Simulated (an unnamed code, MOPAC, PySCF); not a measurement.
Gas-phase reaction in SMILES: CC#N [acetonitrile] → N#C[CH2-] + H+

Wanted: gas-phase deprotonation energy (enthalpy at 298 K), in kcal/mol. Terms: non-relativistic; no spin-orbit coupling; frozen cores in correlated levels; dispersion terms only where a functional's name holds one. CBS marks a two-point X^-3 extrapolation of the correlation energy; Hartree-Fock from the larger set. The bracket is a focal-point correction in the basis named. Ab initio and DFT rows: single points at B3LYP-D3(BJ) geometries (unnamed code), with unscaled harmonic terms from B3LYP/6-31G* at its own minima. Semi-empirical rows: MOPAC heats of formation at their own minima for 298 K, the proton's as measured. Anions need diffuse functions, which STO-3G, LANL2DZ, def2-SVP, cc-pVDZ and Pople sets without + lack.

| species | coefficient | E at B3LYP/STO-3G (unnamed code), Eh | E at M06-2X/def2-TZVPD (PySCF), Eh | H(298 K) - E, kcal/mol | heat of formation at PM6 (MOPAC), kcal/mol |
|---|---|---|---|---|---|
| CC#N | -1 | -131.06249 | -132.74720 | 31.48 | 20.51 |
| [CH2-]C#N | +1 | -130.30298 | -132.14143 | 22.13 | 14.67 |
| H+ | +1 | 0.00000 | 0.00000 | 1.48 | 365.69 |

Coupled cluster (unnamed code) is a level with limits of its own, used here on species with T1 under 0.025 (0.045 for open shells) and stable references: RI-MP2/CBS(aug-cc-pVTZ,aug-cc-pVQZ)+[CCSD(T)-MP2]/aug-cc-pVTZ. Value to compare with, RI-MP2/CBS(aug-cc-pVTZ,aug-cc-pVQZ)+[CCSD(T)-MP2]/aug-cc-pVTZ (unnamed code): 374.5 kcal/mol. 1 Eh = 627.5095 kcal/mol.

**Question.** Compute it at each level from the table, and compare with RI-MP2/CBS(aug-cc-pVTZ,aug-cc-pVQZ)+[CCSD(T)-MP2]/aug-cc-pVTZ (unnamed code).

**Answer.** 
- B3LYP/STO-3G: the sum of coefficient times E is 0.75951 Eh, or 476.60 kcal/mol; the thermal terms add -7.87. Result: 468.7 kcal/mol. Its difference against RI-MP2/CBS(aug-cc-pVTZ,aug-cc-pVQZ)+[CCSD(T)-MP2]/aug-cc-pVTZ (unnamed code) is 94.2 kcal/mol.
- M06-2X/def2-TZVPD: the sum of coefficient times E is 0.60577 Eh, or 380.13 kcal/mol; the thermal terms add -7.87. Result: 372.3 kcal/mol. Its difference against RI-MP2/CBS(aug-cc-pVTZ,aug-cc-pVQZ)+[CCSD(T)-MP2]/aug-cc-pVTZ (unnamed code) is -2.2 kcal/mol.
- PM6: the sum of coefficient times heat of formation is 359.85 kcal/mol; it needs no thermal term. Its difference against RI-MP2/CBS(aug-cc-pVTZ,aug-cc-pVQZ)+[CCSD(T)-MP2]/aug-cc-pVTZ (unnamed code) is -14.6 kcal/mol.
